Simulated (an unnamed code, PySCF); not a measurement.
Breaking the C1–H3 bond in CH2O (SMILES C=O) (multiplicity 1 held, fragments rigid). Energies count from the point at 1.108 Å.
Geometry at that point (charge 0, multiplicity 1):
```json
[
 {"atom": "C", "x (Å)": "-0.5167", "y (Å)": "0.0983", "z (Å)": "0.0005"},
 {"atom": "O", "x (Å)": "0.6610", "y (Å)": "-0.1258", "z (Å)": "-0.0006"},
 {"atom": "H", "x (Å)": "-1.2695", "y (Å)": "-0.7141", "z (Å)": "0.0007"},
 {"atom": "H", "x (Å)": "-0.9186", "y (Å)": "1.1303", "z (Å)": "0.0013"}
]
```

Unrestricted levels (U-) break spin symmetry where that is lower. Active spaces are followed from a long bond inwards. Levels need not reach the same state.

Frozen-core correlation. Rows in 6-31G* carry no dispersion term and start afresh at each structure (6-31G* with six Cartesian d functions).

Run with the unnamed code (Gaussian orbitals); PySCF for 6-31G* rows.

Energies in kcal/mol.

```csv
R (Å),R-HF/6-31G*,U-PBE/cc-pVTZ,U-CCSD/cc-pVTZ,"FIC-MRCISD+Q on CASSCF(2,2)/cc-pVTZ"
0.886,25.9,28.2,26.1,26.2
0.997,4.2,6.1,4.8,4.9
1.108,0.0,0.0,0.0,0.0
1.218,5.2,2.4,3.9,3.7
1.329,15.2,9.1,12.1,11.6
1.495,33.6,22.1,27.4,26.5
1.661,52.6,35.7,43.3,41.3
1.938,81.9,56.2,67.5,62.0
2.215,107.5,72.8,83.6,76.5
2.547,133.1,84.1,91.4,86.8
2.990,160.0,89.1,94.1,92.6
3.544,184.0,90.6,94.8,94.7
```

Doubts at one or more of the structures used: a restricted determinant that unrestricted orbitals would lower (R-HF/6-31G*); a spin-contaminated determinant (U-PBE/cc-pVTZ, U-CCSD/cc-pVTZ); T1 above 0.05 (U-CCSD/cc-pVTZ); the program's own flag: large difference (U-CCSD/cc-pVTZ).

The unnamed code is a first-principles code.
